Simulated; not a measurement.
Two structures of CH₃FOS, singlet, reached by relaxing down either side of one saddle point (PBE0-D4/def2-TZVP). Energies are electronic, without zero-point energy. Basis: def2-TZVPP and def2-QZVPP; cores frozen in the correlated methods. Extrapolation: Hartree–Fock as exp(−7.88 √X), correlation as X^−2.97. First:

```json
{"atom": "H1", "x (Å)": "-0.8990", "y (Å)": "0.6493", "z (Å)": "-0.0568"}
{"atom": "O2", "x (Å)": "-0.4521", "y (Å)": "0.5765", "z (Å)": "-0.9341"}
{"atom": "C3", "x (Å)": "0.5981", "y (Å)": "-0.1881", "z (Å)": "-0.8454"}
{"atom": "H4", "x (Å)": "1.1023", "y (Å)": "-0.2780", "z (Å)": "-1.8073"}
{"atom": "S5", "x (Å)": "1.1747", "y (Å)": "-0.9591", "z (Å)": "0.4752"}
{"atom": "H6", "x (Å)": "-0.3649", "y (Å)": "-0.1724", "z (Å)": "1.5564"}
{"atom": "F7", "x (Å)": "-1.1590", "y (Å)": "0.3719", "z (Å)": "1.6121"}
```

Second:

| atom | x (Å) | y (Å) | z (Å) |
| --- | --- | --- | --- |
| H1 | -1.2305 | 0.7511 | 0.4209 |
| O2 | -0.4047 | 0.5525 | -0.9682 |
| C3 | 0.5717 | -0.1573 | -0.8896 |
| H4 | 1.2019 | -0.3584 | -1.7703 |
| S5 | 1.1701 | -0.9703 | 0.5273 |
| H6 | 0.1999 | -0.5138 | 1.3513 |
| F7 | -1.5082 | 0.6961 | 1.3288 |

(1) Which bonds change from the first to the second?

(2) Give the saddle point's structure and its height above each. (An estimate is asked for; the value comes from the calculation.)

T1 diagnostic: at most 0.019.

Answers

(1) CH₂OS ([OH][CH][S]) + HF → CH₂OS ([O][CH][SH]) + HF; bonds formed: H1–F7, S5–H6; bonds broken: H1–O2, H6–F7.

(2) The calculation gives: 12.57 kcal/mol above the first and 13.22 kcal/mol above the second (CCSD(T) at an estimated basis limit (MP2 extrapolated from triple and quadruple zeta, plus CCSD(T) − MP2 in triple zeta)).
| atom | x (Å) | y (Å) | z (Å) |
| --- | --- | --- | --- |
| H1 | -0.9617 | 0.6286 | 0.1781 |
| O2 | -0.4814 | 0.5832 | -0.8836 |
| C3 | 0.5323 | -0.1525 | -0.8064 |
| H4 | 1.1032 | -0.3011 | -1.7258 |
| S5 | 1.0762 | -0.9213 | 0.5896 |
| H6 | -0.1138 | -0.2829 | 1.3156 |
| F7 | -1.1547 | 0.4460 | 1.3325 |

Labels in which every atom is bracketed show which atoms are joined, not bond orders.

For scale, one of the runs: CCSD(T)/def2-TZVPP, 177 basis functions, launched by `dft run in.yaml --threads 2 --pin off --events-out ev --progress --plain --max-ram 4352MiB`. Time: 20 s of wall clock on 2 CPU threads of an AMD EPYC 9R45; the host was shared. Peak host memory: 1.7 GiB.
